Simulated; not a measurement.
C3H6OS can be A, `OC1CCS1`, or B, `COCC=S`.

Computed with an electronic-structure code on PBE0-D4/def2-TZVP structures; ΔE is electronic, products minus reactants. CCSD(T)/CBS adds triple-zeta CCSD(T) − MP2 to the extrapolated MP2 energy (def2 sets, frozen cores). Functionals use def2-TZVPP. B3LYP here is the variant with VWN-RPA as its local correlation; programs differ in this. Each species was taken in one conformer, which may not be the lowest.

Question: Which is lower in electronic energy at CCSD(T)/CBS, and by how much? (An estimate is asked.)

Answer: the program gave: A, by 66.8 kJ/mol.

Question: Give E(B) − E(A) in kJ/mol with CCSD(T)/def2-TZVPP, PBE0-D4, HF/def2-TZVPP, ωB97M-V, CCSD/def2-TZVPP, r2SCAN-D4, B3LYP-D4. (An estimate is asked.)

Answer: The calculation gave: CCSD(T)/def2-TZVPP 60.8, PBE0-D4 80.2, HF/def2-TZVPP 43.2, ωB97M-V 70.2, CCSD/def2-TZVPP 61.6, r2SCAN-D4 66.7, B3LYP-D4 52.4. None reverses the order clearly.

Largest T1 diagnostic: 0.014.

From PBE to PBE0 (25 % exact exchange), in def2-TZVPP and without D4, E(B) − E(A) moves by +9.0 kJ/mol. In def2-TZVPP, CCSD(T) changes the Hartree–Fock value by +17.7 kJ/mol (the triples alone add −0.7 kJ/mol) and MP2 changes it by +29.0 kJ/mol.

Wall times of runs on species here (11 atoms): PBE0-D4/def2-TZVPP single point (2 runs), 2.9 to 3.6 s each; CCSD(T)/def2-TZVPP single point (2 runs), 2.5 to 3.3 min each. They ran on 4 threads of Arm Neoverse V1 (where recorded). Some hosts were shared, and the program was a development build.
